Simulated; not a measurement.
An input meant for S₅⁺ (charge 1, doublet).

```yaml
crystal:
  periodic: [false, false, false]
  atoms:
    - {symbol: S, position_ang: [0.366715, 1.583421, 0.477911]}
    - {symbol: S, position_ang: [-1.323501, 0.910559, -0.540188]}
    - {symbol: S, position_ang: [-1.346238, -0.926283, 0.438524]}
    - {symbol: S, position_ang: [0.561161, -1.639623, -0.221146]}
    - {symbol: S, position_ang: [1.741872, 0.071926, -0.155100]}
basis:
  gaussian: {orbitals: cc-pVTZ}
total_charge: 1
magnetization: {spin_polarized: true, initial_magnetization: 1}
hamiltonian: {xc: {name: TPSS}, dispersion: d3bj}
scf: {lower_state_search: off}
output: {forces: true}
```

```sh
$ dft run in.yaml --threads 4 --pin off --events-out ev --progress --plain --max-ram 4787MiB
```

Shortened log:

```
Error: YAML parse error: error: line 13 column 19: hamiltonian.xc: no functional is named "TPSS"; the names, which are not case-sensitive, are SVWN5, SPW92, PBE, PBE0, PBEsol, revPBE, revPBE0, RPBE, rPW86-PBE, HSE06, wPBEh, LC-wPBE, HISS, HF, BLYP, B3LYP, B3LYP5, BHLYP, CAM-B3LYP, r2SCAN, r2SCANh, r2SCAN0, r2SCAN50, B97, wB97, wB97X, wB97X-V, B97M-V, wB97M-V, B2PLYP, B2GP-PLYP, PBE0-DH, PBE-QIDH
11 | total_charge: 1
12 | magnetization: {spin_polarized: true, initial_magnetization: 1}
13 | hamiltonian: {xc: {name: TPSS}, dispersion: d3bj}
14 | scf: {lower_state_search: off}
15 | output: {forces: true}
```

(1) What is wrong with this run?

Answers

(1) The method's name isn't one that the program takes here. The program refused the input.

Time and hardware: the calculation behind this (5 atoms in its input) lasted 0.05 s of wall time on 4 threads of AMD EPYC 7B13. The host was shared, and the program was a development build.
